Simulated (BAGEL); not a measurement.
**C2Cl2O2 (oxalyl chloride) at HF/cc-pVDZ (density fitting with cc-pvqz-jkfit)**

What is the vertical ionisation energy of C2Cl2O2 (oxalyl chloride) at HF/cc-pVDZ (density fitting with cc-pvqz-jkfit)? 

The results are computed with BAGEL 1.2.2.

**1. The molecule**

The species is C2Cl2O2 (6 atoms), meant as a singlet with charge 0. SMILES: `O=C(Cl)C(=O)Cl`. The coordinates come from a PBE0-D4/def2-TZVP relaxation. This is one conformer, not always the lowest.

Bond lengths: O1–C2 1.178 Å, C2–Cl3 1.739 Å, C2–C4 1.549 Å, C4–O5 1.178 Å, C4–Cl6 1.739 Å. Angles: O1–C2–Cl3 124.1°, O1–C2–C4 124.2°, Cl3–C2–C4 111.7°, C2–C4–O5 124.2°, C2–C4–Cl6 111.7°, O5–C4–Cl6 124.1°.

**2. A single-point energy at HF/cc-pVDZ (density fitting with cc-pvqz-jkfit)**

File input.json:

```json
{ "bagel" : [

{
  "title" : "molecule",
  "basis" : "cc-pvdz.json",
  "df_basis" : "cc-pvqz-jkfit",
  "angstrom" : true,
  "geometry" : [
    { "atom" : "O", "xyz" : [   -0.667520,    0.058180,   -1.601430 ] },
    { "atom" : "C", "xyz" : [   -0.366670,   -0.394680,   -0.556790 ] },
    { "atom" : "Cl", "xyz" : [   -0.691810,   -2.033160,   -0.075020 ] },
    { "atom" : "C", "xyz" : [    0.367830,    0.394310,    0.556280 ] },
    { "atom" : "O", "xyz" : [    0.677270,   -0.061320,    1.597200 ] },
    { "atom" : "Cl", "xyz" : [    0.680910,    2.036670,    0.079750 ] }
  ]
},
{
  "title" : "hf"
},
{
  "title" : "print",
  "file" : "orbitals.molden",
  "orbitals" : true
}

]}
```

The basis set cc-pVDZ is read from a file made from the Basis Set Exchange's data (not shown).

On the command line:

```bash
$ BAGEL_NUM_THREADS=1 BAGEL input.json > input.out
```

Log:

```text
* using 1 threads per process

  ===============================================================
  ===============================================================

  *** Geometry ***

  { "atom" : "O", "xyz" : [     -1.261430,      0.109944,     -3.026264 ] },
  { "atom" : "C", "xyz" : [     -0.692906,     -0.745837,     -1.052181 ] },
  { "atom" : "Cl", "xyz" : [     -1.307331,     -3.842116,     -0.141767 ] },
  { "atom" : "C", "xyz" : [      0.695098,      0.745138,      1.051217 ] },
  { "atom" : "O", "xyz" : [      1.279855,     -0.115878,      3.018271 ] },
  { "atom" : "Cl", "xyz" : [      1.286733,      3.848749,      0.150706 ] },

  Number of auxiliary basis functions:      720

  Since a DF basis is specified, we compute 2- and 3-index integrals:
    o Being stored without compression. Storage requirement is 0.049 GB

  Number of basis functions:       92
  Number of electrons      :       62

    * METHOD: MOLECULE                             0.77

  *** RHF ***

  === Nuclear Repulsion ===
   328.3205724924

      * DIIS with orbital gradients will be used.

  === RHF iteration (cc-pvdz.json) ===
      0      -1144.12396803          0.01987157           0.21
      1      -1144.19558458          0.02014640           0.18
      2      -1144.46066812          0.00151191           0.19
      3      -1144.46528970          0.00049963           0.19
      4      -1144.46594049          0.00023625           0.19
      5      -1144.46612820          0.00008169           0.19
      6      -1144.46614408          0.00002177           0.19
      7      -1144.46614486          0.00000584           0.19
      8      -1144.46614493          0.00000250           0.18
      9      -1144.46614494          0.00000160           0.19
     10      -1144.46614494          0.00000028           0.19
     11      -1144.46614494          0.00000012           0.19
     12      -1144.46614494          0.00000005           0.18
     13      -1144.46614494          0.00000002           0.21
     14      -1144.46614494          0.00000001           0.19
    * SCF iteration converged.

    * Permanent dipole moment:
           (    0.003453,    -0.001114,    -0.001497) a.u.

    * METHOD: HF                                   3.19

    * METHOD: PRINT                                0.02

  ===============================================================
```

Wall time 4.5 s (1 thread of Intel Xeon Platinum 8259CL at 2.50GHz (Skylake/Cascade Lake), shared host); peak memory 0.19 GiB.

**3. The doublet cation, same level**

File input.json:

```json
{ "bagel" : [

{
  "title" : "molecule",
  "basis" : "cc-pvdz.json",
  "df_basis" : "cc-pvqz-jkfit",
  "angstrom" : true,
  "geometry" : [
    { "atom" : "O", "xyz" : [      -0.667520,       0.058180,      -1.601430 ] },
    { "atom" : "C", "xyz" : [      -0.366670,      -0.394680,      -0.556790 ] },
    { "atom" : "Cl", "xyz" : [      -0.691810,      -2.033160,      -0.075020 ] },
    { "atom" : "C", "xyz" : [       0.367830,       0.394310,       0.556280 ] },
    { "atom" : "O", "xyz" : [       0.677270,      -0.061320,       1.597200 ] },
    { "atom" : "Cl", "xyz" : [       0.680910,       2.036670,       0.079750 ] }
  ]
},

{
  "title" : "uhf",
  "charge" : 1,
  "nopen" : 1
},

{
  "title" : "print",
  "file" : "orbitals.molden",
  "orbitals" : true
}

]}
```

The basis set cc-pVDZ is read from a file made from the Basis Set Exchange's data (not shown).

On the command line:

```bash
$ BAGEL_NUM_THREADS=1 BAGEL input.json > input.out
```

Log:

```text
* using 1 threads per process

  ===============================================================
  ===============================================================

  *** Geometry ***

  { "atom" : "O", "xyz" : [     -1.261430,      0.109944,     -3.026264 ] },
  { "atom" : "C", "xyz" : [     -0.692906,     -0.745837,     -1.052181 ] },
  { "atom" : "Cl", "xyz" : [     -1.307331,     -3.842116,     -0.141767 ] },
  { "atom" : "C", "xyz" : [      0.695098,      0.745138,      1.051217 ] },
  { "atom" : "O", "xyz" : [      1.279855,     -0.115878,      3.018271 ] },
  { "atom" : "Cl", "xyz" : [      1.286733,      3.848749,      0.150706 ] },

  Number of auxiliary basis functions:      720

  Since a DF basis is specified, we compute 2- and 3-index integrals:
    o Being stored without compression. Storage requirement is 0.049 GB

  Number of basis functions:       92
  Number of electrons      :       62

    * METHOD: MOLECULE                             1.04

  *** Open-shell HF ***

  === Nuclear Repulsion ===
   328.3205724924

      * DIIS with orbital gradients will be used.

  === UHF iteration (cc-pvdz.json) ===
      0      -1143.62265314          0.04666254           0.49
      1      -1143.59261878          0.05320786           0.47
      2      -1143.61546595          0.05050384           0.45
      3      -1144.03746095          0.00196187           0.45
      4      -1144.04255121          0.00113380           0.48
      5      -1144.04516949          0.00101776           0.44
      6      -1144.04777595          0.00079455           0.44
      7      -1144.05136746          0.00029206           0.38
      8      -1144.05173811          0.00020830           0.40
      9      -1144.05207620          0.00006743           0.38
     10      -1144.05214225          0.00003647           0.38
     11      -1144.05221132          0.00002706           0.38
     12      -1144.05225953          0.00001841           0.38
     13      -1144.05230265          0.00001171           0.45
     14      -1144.05232299          0.00000670           0.38
     15      -1144.05233428          0.00000470           0.38
     16      -1144.05233914          0.00000400           0.37
     17      -1144.05234374          0.00000379           0.38
     18      -1144.05234430          0.00000382           0.38
     19      -1144.05234427          0.00000391           0.38
     20      -1144.05234505          0.00000363           0.39
     21      -1144.05234447          0.00000294           0.38
     22      -1144.05234483          0.00000316           0.48
     23      -1144.05234471          0.00000290           0.50
     24      -1144.05234498          0.00000273           0.38
     25      -1144.05234534          0.00000238           0.39
     26      -1144.05234571          0.00000212           0.39
     27      -1144.05234642          0.00000160           0.39
     28      -1144.05234658          0.00000111           0.40
     29      -1144.05234657          0.00000115           0.44
     30      -1144.05234654          0.00000112           0.50
     31      -1144.05234656          0.00000119           0.50
     32      -1144.05234656          0.00000124           0.45
     33      -1144.05234659          0.00000108           0.51
     34      -1144.05234659          0.00000075           0.49
     35      -1144.05234658          0.00000057           0.49
     36      -1144.05234658          0.00000037           0.50
     37      -1144.05234659          0.00000027           0.44
     38      -1144.05234659          0.00000016           0.43
     39      -1144.05234659          0.00000012           0.46
     40      -1144.05234659          0.00000009           0.45
     41      -1144.05234659          0.00000008           0.45
     42      -1144.05234659          0.00000009           0.63
     43      -1144.05234659          0.00000009           0.43
     44      -1144.05234659          0.00000009           0.45
     45      -1144.05234659          0.00000009           0.44
     46      -1144.05234659          0.00000009           0.47
     47      -1144.05234660          0.00000009           0.53
     48      -1144.05234659          0.00000009           0.49
     49      -1144.05234659          0.00000008           0.54
     50      -1144.05234659          0.00000008           0.44
     51      -1144.05234659          0.00000007           0.45
     52      -1144.05234659          0.00000007           0.48
     53      -1144.05234659          0.00000007           0.51
     54      -1144.05234659          0.00000007           0.44
     55      -1144.05234659          0.00000004           0.45
     56      -1144.05234659          0.00000003           0.45
     57      -1144.05234659          0.00000003           0.45
     58      -1144.05234659          0.00000002           0.46
     59      -1144.05234659          0.00000003           0.51
     60      -1144.05234659          0.00000003           0.45
     61      -1144.05234659          0.00000003           0.39
     62      -1144.05234659          0.00000002           0.50
     63      -1144.05234659          0.00000002           0.50
     64      -1144.05234659          0.00000002           0.50
     65      -1144.05234659          0.00000002           0.50
     66      -1144.05234659          0.00000002           0.47
     67      -1144.05234659          0.00000002           0.45
     68      -1144.05234659          0.00000002           0.43
     69      -1144.05234659          0.00000002           0.49
     70      -1144.05234659          0.00000002           0.39
     71      -1144.05234659          0.00000002           0.48
     72      -1144.05234659          0.00000002           0.49
     73      -1144.05234659          0.00000002           0.47
     74      -1144.05234659          0.00000002           0.48
     75      -1144.05234659          0.00000002           0.46
     76      -1144.05234659          0.00000002           0.46
     77      -1144.05234659          0.00000002           0.46
     78      -1144.05234659          0.00000002           0.49
     79      -1144.05234659          0.00000002           0.49
     80      -1144.05234659          0.00000002           0.49
     81      -1144.05234659          0.00000002           0.44
     82      -1144.05234659          0.00000001           0.39
     83      -1144.05234659          0.00000002           0.38
     84      -1144.05234659          0.00000002           0.37
     85      -1144.05234659          0.00000001           0.37
     86      -1144.05234659          0.00000002           0.38
     87      -1144.05234659          0.00000002           0.38
     88      -1144.05234659          0.00000002           0.44
     89      -1144.05234659          0.00000001           0.42
     90      -1144.05234659          0.00000001           0.43
     91      -1144.05234659          0.00000001           0.43
     92      -1144.05234659          0.00000001           0.47
     93      -1144.05234659          0.00000001           0.41
     94      -1144.05234659          0.00000001           0.39
     95      -1144.05234659          0.00000001           0.40
    * SCF iteration converged.

    * S^2 (UHF) is 0.8625

    * Permanent dipole moment:
           (    0.001039,    -0.000336,    -0.000448) a.u.

    * METHOD: UHF                                 43.07

    * METHOD: PRINT                                0.02

  ===============================================================
```

Run time: 45 s. Hardware: 1 thread of Intel Xeon Platinum 8259CL at 2.50GHz (Skylake/Cascade Lake), shared host; peak memory 0.19 GiB.

**4. Results**

Level: HF/cc-pVDZ (density fitting with cc-pvqz-jkfit).

| quantity | value |
| --- | --- |
| singlet C2Cl2O2: total energy | -1144.46614 Eh |
| singlet C2Cl2O2: dipole moment | 0.01 D |
| singlet C2Cl2O2: HOMO energy | -12.70 eV |
| singlet C2Cl2O2: LUMO energy | 0.77 eV |
| singlet C2Cl2O2: HOMO–LUMO gap | 13.47 eV |
| doublet cation: total energy | -1144.05235 Eh |
| doublet cation: ⟨S²⟩ | 0.863 |
| vertical ionisation energy (to the doublet cation) | 11.260 eV |

In words: The vertical ionisation energy comes to 11.26 eV (260 kcal/mol). The negative HOMO energy of the first species, 12.70 eV, lies 1.44 eV above that difference. ⟨S²⟩ (doublet cation) is 0.86 where a pure doublet has 0.75: the reference is spin-contaminated.
